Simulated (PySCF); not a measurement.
Worked example for 1,3,5-trioxane: ionisation energy to the radical cation

Structure: `C1OCOCO1` (C3H6O3).

These are calculated values, ωB97X-D3(BJ)/ma-def2-TZVP in PySCF (grid level 2) at geometries from PBE0-D3(BJ)/def2-SVP. The prefix ma- adds one diffuse s and one diffuse p function on all atoms but H. Zero-point energies come from unscaled PBE0-D3(BJ)/def2-SVP harmonic frequencies.

| state | structure | E / Eh |
| --- | --- | --- |
| parent | parent | -343.801932 |
| radical cation | parent | -343.428846 |
| radical cation | radical cation | -343.438433 |
| parent | radical cation | -343.780800 |

Zero-point energy of the radical cation less that of the parent: -0.147 eV. 1 Eh = 27.2114 eV.

Work out the vertical and adiabatic ionisation energy.

Vertical: (-343.428846) − (-343.801932) = 0.373086 Eh = 10.15 eV. Adiabatic: 0.363499 Eh = 9.891 eV, and 9.74 eV with zero-point energy.

And the inner reorganisation energy of self-exchange?

The radical cation relaxes by 260.9 meV and the parent by 575.0 meV, so λ = 836 meV.

Time and hardware: 5 timed runs behind this (inputs of 12 atoms) needed 11 s to 15 min of wall time each (median 27 s), on one thread of Arm Neoverse V1. The hosts were shared, so the times are rough.
